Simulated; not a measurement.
# B₂NH₆+: an energy map over angle H4–B1–B2 and dihedral H4–B1–B2–N3

Aim: map the energy of B₂H₆N, SMILES BB[NH3+], charge +1 over two coordinates, and find its wells, ridges and stiffness.

Method: RKS r2SCAN0-D4/def2-TZVP; program: unnamed code.

### 1 Starting geometry

SMILES `BB[NH3+]`, 9 atoms, charge 1, spin multiplicity 1.

Atoms are counted from 1 here; the program's logs count them from 0.

Bond lengths: B1–B2 1.650 Å, B1–H4 1.218 Å, B1–H5 1.218 Å, B2–N3 1.560 Å, B2–H6 1.213 Å, N3–H7 1.041 Å, N3–H8 1.041 Å, N3–H9 1.036 Å. Angles: B2–B1–H4 121.7°, B2–B1–H5 121.5°, H4–B1–H5 116.7°, B1–B2–N3 126.2°, B1–B2–H6 122.5°, N3–B2–H6 111.3°, B2–N3–H7 110.1°, B2–N3–H8 109.4°, B2–N3–H9 116.7°, H7–N3–H8 104.5°, H7–N3–H9 107.8°, H8–N3–H9 107.5°.

Geometry (Å):

```
B    -1.2502    0.7918   -0.6580
B     0.2612    0.1614   -0.4534
N     0.7529   -0.6739    0.7688
H    -1.5268    1.9212   -0.2960
H    -2.1232    0.1753   -1.2425
H     1.1414    0.2998   -1.2759
H     1.6126   -0.2474    1.1717
H     1.0560   -1.6159    0.4444
H     0.0760   -0.8123    1.5408
```

This geometry comes from a loose relaxation at PBE in a small basis, which is not shown.

### 3 The grid

The axes are (1) angle H4–B1–B2: 9 values from 86.0 to 156.0 °; (2) dihedral H4–B1–B2–N3: 10 values from −180 to 144 °, periodic.

Nothing else is relaxed (all other coordinates rigid). Energies count from the relaxed molecule at the same level.

(The set-up runs are not shown.)

### 4 The run at angle H4–B1–B2 = 121.0°, dihedral H4–B1–B2–N3 = 108°

The input, input.yaml:

```yaml
crystal:
  periodic: [false, false, false]
  atoms:
    - { symbol: B, position_ang: [-1.237474, 0.787983, -0.64909] }
    - { symbol: B, position_ang: [0.272321, 0.158327, -0.477777] }
    - { symbol: "N", position_ang: [0.642322, -0.958844, 0.533046] }
    - { symbol: H, position_ang: [-1.489507, 1.887665, -0.270534] }
    - { symbol: H, position_ang: [-2.100521, 0.170651, -1.187773] }
    - { symbol: H, position_ang: [1.21872, 0.496128, -1.107201] }
    - { symbol: H, position_ang: [1.385239, -0.633784, 1.154224] }
    - { symbol: H, position_ang: [1.043016, -1.757202, 0.037516] }
    - { symbol: H, position_ang: [-0.118505, -1.303075, 1.112426] }
total_charge: 1
basis:
  gaussian: { orbitals: def2-TZVP }
hamiltonian:
  xc: { name: r2SCAN0 }
  dispersion: d4
output:
  forces: true
```

Launch:

```bash
dft run input.yaml --threads 1 --pin off --max-ram 2560MiB --backend cpu --events-out ev --progress --plain --runs-dir out
```

The session goes on with these runs: all other points of the grid.

Q: Predict the outcome of this session. Wanted: lowest point; highest computed point; largest force on an atom.

As calculated:

```
                       quantity                                                                                                                                                    value
                   lowest point                                                                                       angle H4–B1–B2 = 121.0°, dihedral H4–B1–B2–N3 = 108°, 0.9 kcal/mol
         highest computed point                                                                        angle H4–B1–B2 = 86.0°, dihedral H4–B1–B2–N3 = 0°, 34.4 kcal/mol above the lowest
largest force on an atom (eV/Å)  0.15 at angle H4–B1–B2 = 121.0°, dihedral H4–B1–B2–N3 = 108° to 3.58 at angle H4–B1–B2 = 156.0°, dihedral H4–B1–B2–N3 = −180°; 0.15 at the lowest point
        time for the whole task                                                                                                                          15 min on 1 thread, shared host
```

The lowest computed point is at angle H4–B1–B2 = 121.0°, dihedral H4–B1–B2–N3 = 108°, 0.9 kcal/mol from the relaxed molecule at the same level; the map holds 2 wells of about this depth. It is the only kind of minimum in the scanned range. The highest computed point, angle H4–B1–B2 = 86.0°, dihedral H4–B1–B2–N3 = 0°, lies 34.4 kcal/mol above the lowest. On the interpolated surface the easiest way out of the lowest well to the well at angle H4–B1–B2 = 121.0°, dihedral H4–B1–B2–N3 = −72° passes a barrier of about 12 kcal/mol. Round the minimum the two coordinates are nearly uncoupled.

Hardware used for the timed run behind this: one thread of Intel Xeon at 2.5 GHz (Skylake/Cascade Lake). The machine was shared with other jobs. The program was a development build.
